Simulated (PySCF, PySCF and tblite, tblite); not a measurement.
# C₅H₈O: conformers and averaged spectra, part 3 of 4

PySCF and tblite. Atoms count from 0. The steps go on from the part before.

## Step 12: Couplings, conformer 4: B3LYP/6-31G*+pcJ-1

The job: settings as JSON, then the geometry in Å.

```
{"job": {"xc": "B3LYP", "basis": {"default": "6-31G*", "H": "pcJ-1"}, "nuclei": ["H", "F", "P", "Si", "B"], "kind": "j"}, "charge": 0, "multiplicity": 1}
C      2.443382    -0.745661     0.603272
C      1.442664    -0.431325     0.027793
C      0.220266    -0.031540    -0.645483
C     -0.093210     1.436254    -0.336099
C     -0.926110    -0.965121    -0.207420
O     -2.106831    -0.774538    -0.944666
H      3.326858    -1.025725     1.094396
H      0.361889    -0.149956    -1.726650
H     -0.946027     1.780768    -0.918955
H      0.761353     2.060846    -0.586100
H     -0.311277     1.562326     0.723294
H     -0.635705    -2.004361    -0.381039
H     -1.109915    -0.832845     0.869173
H     -2.428014     0.120406    -0.788198
```

Standard output:

```text
coarse grid: 11480 points
cycle   1  E = -270.4331781457  dE =  6.913e-01  |g| = 7.271e-01  |ddm| = 3.478e+00
cycle   2  E = -270.3542493843  dE =  7.893e-02  |g| = 9.854e-01  |ddm| = 1.951e+00
cycle   3  E = -270.5417699627  dE = -1.875e-01  |g| = 1.253e-01  |ddm| = 1.297e+00
cycle   4  E = -270.5448917497  dE = -3.122e-03  |g| = 4.530e-02  |ddm| = 1.645e-01
cycle   5  E = -270.5451662066  dE = -2.745e-04  |g| = 3.178e-02  |ddm| = 6.004e-02
cycle   6  E = -270.5454196511  dE = -2.534e-04  |g| = 3.935e-03  |ddm| = 2.773e-02
cycle   7  E = -270.5454231440  dE = -3.493e-06  |g| = 1.099e-03  |ddm| = 4.132e-03
final grid: 110224 points
cycle   8  E = -270.4979190033  dE = -3.531e-05  |g| = 6.520e-03  |ddm| = 3.110e-02
cycle   9  E = -270.4979133253  dE =  5.678e-06  |g| = 8.063e-03  |ddm| = 1.322e-02
cycle  10  E = -270.4979294128  dE = -1.609e-05  |g| = 1.700e-03  |ddm| = 8.485e-03
cycle  11  E = -270.4979300918  dE = -6.790e-07  |g| = 3.849e-04  |ddm| = 1.630e-03
cycle  12  E = -270.4979301252  dE = -3.336e-08  |g| = 1.312e-04  |ddm| = 4.607e-04
cycle  13  E = -270.4979301288  dE = -3.645e-09  |g| = 3.336e-05  |ddm| = 1.473e-04
cycle  14  E = -270.4979301290  dE = -2.120e-10  |g| = 7.623e-06  |ddm| = 3.713e-05
converged SCF energy = -270.4979301290

Indirect spin-spin couplings (Hz)
  i      j    bonds     total        FC       PSO       DSO        SD
  6 H    7 H    4     -4.147    -3.601     0.992    -1.539         -
  6 H    8 H    5     -0.799    -0.334     0.872    -1.337         -
  6 H    9 H    5     -0.261     0.097     0.417    -0.775         -
  6 H   10 H    5     -0.227     0.132     0.461    -0.820         -
  6 H   11 H    5     -0.213     0.113     0.375    -0.702         -
  6 H   12 H    5     -0.210     0.118     0.422    -0.750         -
  6 H   13 H    6     -0.349     0.016     0.695    -1.060         -
  7 H    8 H    3      4.945     4.882     0.178    -0.115         -
  7 H    9 H    3      2.663     2.714     0.382    -0.432         -
  7 H   10 H    3     13.071    13.900     1.924    -2.752         -
  7 H   11 H    3      3.530     3.473     0.269    -0.212         -
  7 H   12 H    3     10.097    10.949     1.867    -2.719         -
  7 H   13 H    4     -0.415    -0.212     0.498    -0.701         -
  8 H    9 H    2    -14.612   -14.169     2.068    -2.511         -
  8 H   10 H    2    -12.165   -11.713     2.042    -2.495         -
  8 H   11 H    4     -1.057    -0.503     1.185    -1.739         -
  8 H   12 H    4     -0.429    -0.246     0.438    -0.621         -
  8 H   13 H    5      0.533    -0.522    -2.379     3.433         -
  9 H   10 H    2    -14.761   -14.315     2.061    -2.507         -
  9 H   11 H    4      1.060     1.562     1.292    -1.794         -
  9 H   12 H    4     -0.706    -0.295     1.052    -1.463         -
  9 H   13 H    5     -0.270    -0.060     0.614    -0.824         -
 10 H   11 H    4     -0.595    -0.131     1.060    -1.524         -
 10 H   12 H    4      0.232    -0.293    -1.058     1.582         -
 10 H   13 H    5      0.401     0.100    -0.595     0.896         -
 11 H   12 H    2    -12.398   -12.051     1.616    -1.963         -
 11 H   13 H    3     16.373    17.762     3.173    -4.562         -
 12 H   13 H    3      2.183     2.339     0.619    -0.775         -
```

It took 15 s on 1 thread of Arm Neoverse V1, shared host.

In short: HOMO -7.04 eV, LUMO 0.81 eV; dipole 1.47 D.

## Step 13: Couplings, conformer 5: B3LYP/6-31G*+pcJ-1

The job: settings as JSON, then the geometry in Å.

```
{"job": {"xc": "B3LYP", "basis": {"default": "6-31G*", "H": "pcJ-1"}, "nuclei": ["H", "F", "P", "Si", "B"], "kind": "j"}, "charge": 0, "multiplicity": 1}
C      2.149719    -0.574101    -1.522093
C      1.169327    -0.143521    -0.988067
C     -0.006959     0.371769    -0.311539
C      0.387938     1.110543     0.968938
C     -0.974418    -0.779827    -0.003562
O     -2.186543    -0.229629     0.465305
H      3.008485    -0.940433    -2.000494
H     -0.525093     1.068106    -0.981079
H     -0.510140     1.451753     1.476941
H      1.013113     1.968564     0.733806
H      0.941431     0.448545     1.632080
H     -1.144532    -1.367486    -0.918090
H     -0.526587    -1.441187     0.752599
H     -2.796418    -0.943569     0.673091
```

Standard output:

```text
coarse grid: 11480 points
cycle   1  E = -270.4329069536  dE =  6.911e-01  |g| = 7.314e-01  |ddm| = 3.483e+00
cycle   2  E = -270.3520510589  dE =  8.086e-02  |g| = 9.910e-01  |ddm| = 1.891e+00
cycle   3  E = -270.5433923982  dE = -1.913e-01  |g| = 1.111e-01  |ddm| = 1.230e+00
cycle   4  E = -270.5459511050  dE = -2.559e-03  |g| = 3.191e-02  |ddm| = 1.386e-01
cycle   5  E = -270.5460787233  dE = -1.276e-04  |g| = 2.318e-02  |ddm| = 4.312e-02
cycle   6  E = -270.5462109989  dE = -1.323e-04  |g| = 4.518e-03  |ddm| = 2.168e-02
cycle   7  E = -270.5462158286  dE = -4.830e-06  |g| = 1.057e-03  |ddm| = 4.173e-03
final grid: 110224 points
cycle   8  E = -270.4978666504  dE = -3.228e-05  |g| = 6.641e-03  |ddm| = 2.787e-02
cycle   9  E = -270.4978615037  dE =  5.147e-06  |g| = 8.019e-03  |ddm| = 1.285e-02
cycle  10  E = -270.4978777529  dE = -1.625e-05  |g| = 1.379e-03  |ddm| = 7.820e-03
cycle  11  E = -270.4978781993  dE = -4.464e-07  |g| = 4.049e-04  |ddm| = 1.387e-03
cycle  12  E = -270.4978782382  dE = -3.889e-08  |g| = 9.814e-05  |ddm| = 4.288e-04
cycle  13  E = -270.4978782406  dE = -2.413e-09  |g| = 1.968e-05  |ddm| = 1.121e-04
cycle  14  E = -270.4978782406  dE = -6.230e-11  |g| = 8.101e-06  |ddm| = 2.457e-05
converged SCF energy = -270.4978782406

Indirect spin-spin couplings (Hz)
  i      j    bonds     total        FC       PSO       DSO        SD
  6 H    7 H    4     -4.161    -3.618     0.993    -1.535         -
  6 H    8 H    5     -0.802    -0.339     0.881    -1.345         -
  6 H    9 H    5     -0.251     0.113     0.456    -0.819         -
  6 H   10 H    5     -0.223     0.130     0.425    -0.778         -
  6 H   11 H    5     -0.222     0.104     0.366    -0.692         -
  6 H   12 H    5     -0.205     0.130     0.443    -0.778         -
  6 H   13 H    6     -0.447    -0.095     0.693    -1.046         -
  7 H    8 H    3      3.745     3.723     0.276    -0.253         -
  7 H    9 H    3      3.967     3.934     0.251    -0.218         -
  7 H   10 H    3     13.061    13.891     1.930    -2.760         -
  7 H   11 H    3      3.218     3.207     0.318    -0.307         -
  7 H   12 H    3     10.517    11.377     1.878    -2.739         -
  7 H   13 H    4     -0.922    -0.163     1.771    -2.531         -
  8 H    9 H    2    -13.573   -13.081     2.115    -2.607         -
  8 H   10 H    2    -13.288   -12.829     2.020    -2.479         -
  8 H   11 H    4     -0.950    -0.389     1.222    -1.783         -
  8 H   12 H    4     -0.358    -0.288     0.173    -0.244         -
  8 H   13 H    5     -0.556    -0.043     1.096    -1.610         -
  9 H   10 H    2    -13.931   -13.483     2.095    -2.543         -
  9 H   11 H    4      1.390     1.893     1.305    -1.808         -
  9 H   12 H    4     -0.597    -0.157     1.121    -1.560         -
  9 H   13 H    5     -0.676    -0.069     1.406    -2.013         -
 10 H   11 H    4     -0.621    -0.183     1.036    -1.475         -
 10 H   12 H    4      0.211    -0.291    -1.003     1.506         -
 10 H   13 H    5     -0.362     0.083     0.996    -1.441         -
 11 H   12 H    2     -8.164    -7.836     1.615    -1.943         -
 11 H   13 H    3      1.168     1.367     0.771    -0.970         -
 12 H   13 H    3      1.257     1.420     0.706    -0.869         -
```

Wall time 15 s (1 thread of Arm Neoverse V1, shared host).

In short: HOMO -7.16 eV, LUMO 1.01 eV; dipole 1.38 D.

## Step 14: Excited states, conformer 1: CAM-B3LYP/def2-SVPD

The job: settings as JSON, then the geometry in Å.

```
{"job": {"xc": "CAM-B3LYP", "basis": "def2-SVPD", "nstates": 6, "ntriplets": 0, "kind": "uv"}, "charge": 0, "multiplicity": 1}
C      1.859868     1.347955     0.807371
C      0.935264     0.854966     0.228598
C     -0.160260     0.180031    -0.446247
C     -1.502687     0.768247    -0.010408
C     -0.088773    -1.327097    -0.133337
O      1.087999    -1.925643    -0.613690
H      2.655582     1.816349     1.305367
H     -0.033087     0.312191    -1.527725
H     -2.316838     0.278223    -0.539299
H     -1.535980     1.833505    -0.226572
H     -1.647001     0.628270     1.058969
H     -0.184129    -1.475543     0.953299
H     -0.911584    -1.847274    -0.629861
H      1.840949    -1.444653    -0.248632
```

Standard output:

```text
coarse grid: 11480 points
cycle   1  E = -270.0301838345  dE =  7.819e-01  |g| = 6.220e-01  |ddm| = 9.438e+00
cycle   2  E = -270.0088461776  dE =  2.134e-02  |g| = 7.478e-01  |ddm| = 2.033e+00
cycle   3  E = -270.1097114462  dE = -1.009e-01  |g| = 7.147e-02  |ddm| = 7.841e-01
cycle   4  E = -270.1106481580  dE = -9.367e-04  |g| = 2.981e-02  |ddm| = 1.956e-01
cycle   5  E = -270.1108318313  dE = -1.837e-04  |g| = 1.412e-02  |ddm| = 1.133e-01
cycle   6  E = -270.1108767038  dE = -4.487e-05  |g| = 3.281e-03  |ddm| = 2.694e-02
cycle   7  E = -270.1108793490  dE = -2.645e-06  |g| = 4.906e-04  |ddm| = 9.709e-03
final grid: 110224 points
cycle   8  E = -270.1717060823  dE = -3.639e-05  |g| = 3.038e-03  |ddm| = 1.072e-01
cycle   9  E = -270.1717067238  dE = -6.415e-07  |g| = 2.721e-03  |ddm| = 1.242e-02
cycle  10  E = -270.1717084420  dE = -1.718e-06  |g| = 4.405e-04  |ddm| = 4.209e-03
cycle  11  E = -270.1717084728  dE = -3.076e-08  |g| = 2.239e-04  |ddm| = 1.102e-03
cycle  12  E = -270.1717084831  dE = -1.030e-08  |g| = 6.252e-05  |ddm| = 4.041e-04
cycle  13  E = -270.1717084840  dE = -9.574e-10  |g| = 1.675e-05  |ddm| = 1.334e-04
converged SCF energy = -270.1717084840

Static polarisability (au): isotropic 63.067, principal 51.727 60.763 76.710

Singlet excitations
state   eV       nm        f      main configurations
  1   6.6902    185.3   0.00025   H-1->L+2 0.35, H->L+3 0.09, H-1->L+4 0.09
  2   6.9516    178.4   0.00416   H-1->L+2 0.19, H->L 0.16, H->L+3 0.11
  3   6.9598    178.1   0.00171   H->L+2 0.18, H-1->L 0.13, H-1->L+3 0.13
  4   7.3571    168.5   0.00277   H->L 0.42, H->L+1 0.29
  5   7.7098    160.8   0.05156   H-1->L 0.64, H-1->L+1 0.19
  6   7.8662    157.6   0.07702   H-2->L 0.35, H-2->L+1 0.21, H->L+2 0.12
```

It took 23 s on 1 thread of Arm Neoverse V1, shared host.

In short: HOMO -9.21 eV, LUMO 1.22 eV; dipole 1.66 D; S1 6.69 eV.

## Step 15: Excited states, conformer 2: CAM-B3LYP/def2-SVPD

The job: settings as JSON, then the geometry in Å.

```
{"job": {"xc": "CAM-B3LYP", "basis": "def2-SVPD", "nstates": 6, "ntriplets": 0, "kind": "uv"}, "charge": 0, "multiplicity": 1}
C      2.235125    -0.765381     0.657999
C      1.299925    -0.324380     0.054626
C      0.106515     0.174406    -0.607395
C     -0.271500     1.550996    -0.055424
C     -1.040381    -0.836625    -0.401864
O     -1.353643    -1.040301     0.951596
H      3.084379    -1.131219     1.153543
H      0.308109     0.249211    -1.682525
H     -1.105134     1.961933    -0.620252
H      0.572062     2.234181    -0.122888
H     -0.568813     1.462886     0.987165
H     -1.954280    -0.457406    -0.865569
H     -0.771324    -1.790199    -0.882556
H     -0.541717    -1.288575     1.411378
```

Standard output:

```text
coarse grid: 11480 points
cycle   1  E = -270.0284352766  dE =  7.850e-01  |g| = 6.258e-01  |ddm| = 9.502e+00
cycle   2  E = -270.0055145309  dE =  2.292e-02  |g| = 7.551e-01  |ddm| = 2.103e+00
cycle   3  E = -270.1090638774  dE = -1.035e-01  |g| = 7.044e-02  |ddm| = 8.022e-01
cycle   4  E = -270.1099673933  dE = -9.035e-04  |g| = 2.940e-02  |ddm| = 2.028e-01
cycle   5  E = -270.1101428138  dE = -1.754e-04  |g| = 1.434e-02  |ddm| = 1.132e-01
cycle   6  E = -270.1101891364  dE = -4.632e-05  |g| = 3.259e-03  |ddm| = 2.730e-02
cycle   7  E = -270.1101917624  dE = -2.626e-06  |g| = 4.532e-04  |ddm| = 9.431e-03
final grid: 110224 points
cycle   8  E = -270.1711577584  dE = -3.583e-05  |g| = 2.965e-03  |ddm| = 1.063e-01
cycle   9  E = -270.1711584487  dE = -6.903e-07  |g| = 2.611e-03  |ddm| = 1.170e-02
cycle  10  E = -270.1711600385  dE = -1.590e-06  |g| = 3.696e-04  |ddm| = 4.008e-03
cycle  11  E = -270.1711600572  dE = -1.877e-08  |g| = 2.272e-04  |ddm| = 9.752e-04
cycle  12  E = -270.1711600678  dE = -1.052e-08  |g| = 5.581e-05  |ddm| = 3.679e-04
cycle  13  E = -270.1711600685  dE = -7.647e-10  |g| = 1.648e-05  |ddm| = 1.252e-04
converged SCF energy = -270.1711600685

Static polarisability (au): isotropic 62.731, principal 53.872 58.051 76.271

Singlet excitations
state   eV       nm        f      main configurations
  1   6.6777    185.7   0.00009   H->L+1 0.18, H-1->L+4 0.16, H-1->L+2 0.14
  2   6.9707    177.9   0.00252   H-1->L+2 0.26, H->L+1 0.13, H-1->L+4 0.11
  3   7.0161    176.7   0.00195   H->L+2 0.18, H-1->L+2 0.13, H-1->L+5 0.13
  4   7.3348    169.0   0.00695   H->L 0.70, H->L+1 0.10
  5   7.6498    162.1   0.04293   H-1->L 0.79, H-1->L+1 0.12
  6   7.8446    158.1   0.06901   H-2->L 0.59, H-2->L+1 0.10, H->L+3 0.09
```

Wall time 23 s (1 thread of Arm Neoverse V1, shared host).

In short: HOMO -9.24 eV, LUMO 1.20 eV; dipole 1.49 D; S1 6.68 eV.

## Step 16: Excited states, conformer 3: CAM-B3LYP/def2-SVPD

The job: settings as JSON, then the geometry in Å.

```
{"job": {"xc": "CAM-B3LYP", "basis": "def2-SVPD", "nstates": 6, "ntriplets": 0, "kind": "uv"}, "charge": 0, "multiplicity": 1}
C     -2.128915     1.308772     0.958337
C     -1.208148     0.817962     0.372805
C     -0.091772     0.208432    -0.326404
C     -0.441556    -1.214369    -0.768116
C      1.150221     0.206902     0.585764
O      2.303505    -0.259069    -0.069121
H     -2.938716     1.742118     1.465053
H      0.132850     0.816805    -1.214380
H     -0.760647    -1.803973     0.088300
H      0.434609    -1.686041    -1.207239
H     -1.244968    -1.201793    -1.500874
H      1.310301     1.219108     0.986103
H      0.990698    -0.474502     1.424651
H      2.491860     0.319178    -0.817047
```

Standard output:

```text
coarse grid: 11480 points
cycle   1  E = -270.0270022330  dE =  7.799e-01  |g| = 6.243e-01  |ddm| = 1.080e+01
cycle   2  E = -270.0062392572  dE =  2.076e-02  |g| = 7.473e-01  |ddm| = 2.302e+00
cycle   3  E = -270.1074361793  dE = -1.012e-01  |g| = 7.554e-02  |ddm| = 8.730e-01
cycle   4  E = -270.1084629833  dE = -1.027e-03  |g| = 3.279e-02  |ddm| = 2.383e-01
cycle   5  E = -270.1086836481  dE = -2.207e-04  |g| = 1.521e-02  |ddm| = 1.264e-01
cycle   6  E = -270.1087365827  dE = -5.293e-05  |g| = 3.064e-03  |ddm| = 2.980e-02
cycle   7  E = -270.1087389595  dE = -2.377e-06  |g| = 4.602e-04  |ddm| = 9.333e-03
final grid: 110224 points
cycle   8  E = -270.1697317466  dE = -3.427e-05  |g| = 2.875e-03  |ddm| = 1.137e-01
cycle   9  E = -270.1697324528  dE = -7.062e-07  |g| = 2.478e-03  |ddm| = 1.303e-02
cycle  10  E = -270.1697339477  dE = -1.495e-06  |g| = 3.590e-04  |ddm| = 4.314e-03
cycle  11  E = -270.1697339637  dE = -1.603e-08  |g| = 2.581e-04  |ddm| = 1.143e-03
cycle  12  E = -270.1697339786  dE = -1.490e-08  |g| = 5.155e-05  |ddm| = 4.325e-04
cycle  13  E = -270.1697339793  dE = -6.710e-10  |g| = 1.244e-05  |ddm| = 1.388e-04
converged SCF energy = -270.1697339793

Static polarisability (au): isotropic 63.417, principal 52.278 57.882 80.091

Singlet excitations
state   eV       nm        f      main configurations
  1   6.6688    185.9   0.00012   H-1->L+3 0.17, H-1->L+4 0.14, H->L 0.13
  2   6.8996    179.7   0.00103   H->L 0.26, H-1->L+4 0.15, H-1->L+3 0.15
  3   6.9442    178.5   0.00258   H-1->L+5 0.13, H->L+2 0.12, H-1->L+2 0.11
  4   7.0757    175.2   0.00253   H-2->L 0.36, H->L 0.22, H->L+3 0.08
  5   7.6638    161.8   0.04192   H-1->L 0.41, H-1->L+1 0.29, H->L+1 0.09
  6   7.6956    161.1   0.06913   H->L+1 0.44, H->L 0.13, H-2->L 0.12
```

Wall time 26 s (1 thread of Arm Neoverse V1, shared host).

In short: HOMO -9.13 eV, LUMO 1.05 eV; dipole 1.32 D; S1 6.67 eV.

## Step 17: Excited states, conformer 4: CAM-B3LYP/def2-SVPD

The job: settings as JSON, then the geometry in Å.

```
{"job": {"xc": "CAM-B3LYP", "basis": "def2-SVPD", "nstates": 6, "ntriplets": 0, "kind": "uv"}, "charge": 0, "multiplicity": 1}
C      2.443382    -0.745661     0.603272
C      1.442664    -0.431325     0.027793
C      0.220266    -0.031540    -0.645483
C     -0.093210     1.436254    -0.336099
C     -0.926110    -0.965121    -0.207420
O     -2.106831    -0.774538    -0.944666
H      3.326858    -1.025725     1.094396
H      0.361889    -0.149956    -1.726650
H     -0.946027     1.780768    -0.918955
H      0.761353     2.060846    -0.586100
H     -0.311277     1.562326     0.723294
H     -0.635705    -2.004361    -0.381039
H     -1.109915    -0.832845     0.869173
H     -2.428014     0.120406    -0.788198
```

Standard output:

```text
coarse grid: 11480 points
cycle   1  E = -270.0271302563  dE =  7.798e-01  |g| = 6.221e-01  |ddm| = 1.053e+01
cycle   2  E = -270.0065439120  dE =  2.059e-02  |g| = 7.459e-01  |ddm| = 2.267e+00
cycle   3  E = -270.1070368827  dE = -1.005e-01  |g| = 7.561e-02  |ddm| = 8.661e-01
cycle   4  E = -270.1080838064  dE = -1.047e-03  |g| = 3.174e-02  |ddm| = 2.399e-01
cycle   5  E = -270.1082882569  dE = -2.045e-04  |g| = 1.527e-02  |ddm| = 1.214e-01
cycle   6  E = -270.1083416653  dE = -5.341e-05  |g| = 3.017e-03  |ddm| = 2.855e-02
cycle   7  E = -270.1083439497  dE = -2.284e-06  |g| = 4.853e-04  |ddm| = 9.158e-03
final grid: 110224 points
cycle   8  E = -270.1695124747  dE = -3.695e-05  |g| = 2.893e-03  |ddm| = 1.031e-01
cycle   9  E = -270.1695131573  dE = -6.826e-07  |g| = 2.517e-03  |ddm| = 1.190e-02
cycle  10  E = -270.1695146516  dE = -1.494e-06  |g| = 4.399e-04  |ddm| = 4.238e-03
cycle  11  E = -270.1695146810  dE = -2.936e-08  |g| = 2.480e-04  |ddm| = 1.057e-03
cycle  12  E = -270.1695146942  dE = -1.323e-08  |g| = 6.183e-05  |ddm| = 4.516e-04
cycle  13  E = -270.1695146951  dE = -9.209e-10  |g| = 1.508e-05  |ddm| = 1.324e-04
converged SCF energy = -270.1695146951

Static polarisability (au): isotropic 63.383, principal 51.603 58.104 80.441

Singlet excitations
state   eV       nm        f      main configurations
  1   6.6926    185.3   0.00003   H-1->L+3 0.18, H->L+2 0.17, H-1->L+4 0.12
  2   6.9330    178.8   0.00184   H->L 0.18, H-1->L+2 0.14, H-1->L+3 0.12
  3   6.9425    178.6   0.00334   H-1->L+6 0.16, H->L+2 0.12, H->L+3 0.12
  4   7.1679    173.0   0.00343   H->L 0.36, H-2->L 0.32, H->L+2 0.08
  5   7.6904    161.2   0.06046   H->L+1 0.44, H-1->L+1 0.16, H-1->L 0.15
  6   7.7070    160.9   0.06452   H-1->L+1 0.35, H-1->L 0.26, H->L+1 0.19
```

Run time: 26 s. Hardware: 1 thread of Arm Neoverse V1, shared host.

Key values: HOMO -9.12 eV, LUMO 1.07 eV; dipole 1.62 D; S1 6.69 eV.

## Step 18: Excited states, conformer 5: CAM-B3LYP/def2-SVPD

The job: settings as JSON, then the geometry in Å.

```
{"job": {"xc": "CAM-B3LYP", "basis": "def2-SVPD", "nstates": 6, "ntriplets": 0, "kind": "uv"}, "charge": 0, "multiplicity": 1}
C      2.149719    -0.574101    -1.522093
C      1.169327    -0.143521    -0.988067
C     -0.006959     0.371769    -0.311539
C      0.387938     1.110543     0.968938
C     -0.974418    -0.779827    -0.003562
O     -2.186543    -0.229629     0.465305
H      3.008485    -0.940433    -2.000494
H     -0.525093     1.068106    -0.981079
H     -0.510140     1.451753     1.476941
H      1.013113     1.968564     0.733806
H      0.941431     0.448545     1.632080
H     -1.144532    -1.367486    -0.918090
H     -0.526587    -1.441187     0.752599
H     -2.796418    -0.943569     0.673091
```

Standard output:

```text
coarse grid: 11480 points
cycle   1  E = -270.0288300858  dE =  7.758e-01  |g| = 6.220e-01  |ddm| = 1.118e+01
cycle   2  E = -270.0090394792  dE =  1.979e-02  |g| = 7.421e-01  |ddm| = 2.313e+00
cycle   3  E = -270.1087401348  dE = -9.970e-02  |g| = 7.178e-02  |ddm| = 7.642e-01
cycle   4  E = -270.1097136513  dE = -9.735e-04  |g| = 2.648e-02  |ddm| = 2.313e-01
cycle   5  E = -270.1098597661  dE = -1.461e-04  |g| = 1.245e-02  |ddm| = 1.247e-01
cycle   6  E = -270.1098940638  dE = -3.430e-05  |g| = 3.349e-03  |ddm| = 2.440e-02
cycle   7  E = -270.1098968198  dE = -2.756e-06  |g| = 5.093e-04  |ddm| = 9.052e-03
final grid: 110224 points
cycle   8  E = -270.1703565738  dE = -3.345e-05  |g| = 2.932e-03  |ddm| = 9.997e-02
cycle   9  E = -270.1703572808  dE = -7.070e-07  |g| = 2.524e-03  |ddm| = 1.243e-02
cycle  10  E = -270.1703588358  dE = -1.555e-06  |g| = 3.438e-04  |ddm| = 4.213e-03
cycle  11  E = -270.1703588503  dE = -1.449e-08  |g| = 2.477e-04  |ddm| = 1.082e-03
cycle  12  E = -270.1703588641  dE = -1.383e-08  |g| = 5.228e-05  |ddm| = 4.251e-04
cycle  13  E = -270.1703588648  dE = -6.902e-10  |g| = 1.113e-05  |ddm| = 1.348e-04
converged SCF energy = -270.1703588648

Static polarisability (au): isotropic 63.467, principal 51.713 58.679 80.009

Singlet excitations
state   eV       nm        f      main configurations
  1   6.7020    185.0   0.00001   H->L+3 0.42, H-1->L+2 0.10, H-1->L+5 0.09
  2   6.9684    177.9   0.00256   H-1->L+3 0.32, H->L+2 0.20, H->L+6 0.15
  3   6.9785    177.7   0.00273   H-2->L 0.83
  4   6.9885    177.4   0.00013   H-1->L+2 0.26, H-1->L+6 0.18, H->L+3 0.18
  5   7.6645    161.8   0.05607   H->L+1 0.60, H->L 0.28
  6   7.7065    160.9   0.06153   H-1->L+1 0.54, H-1->L 0.33
```

Run time: 25 s. Hardware: 1 thread of Arm Neoverse V1, shared host.

Key values: HOMO -9.20 eV, LUMO 1.09 eV; dipole 1.34 D; S1 6.70 eV.

[end of part 3 of 4]
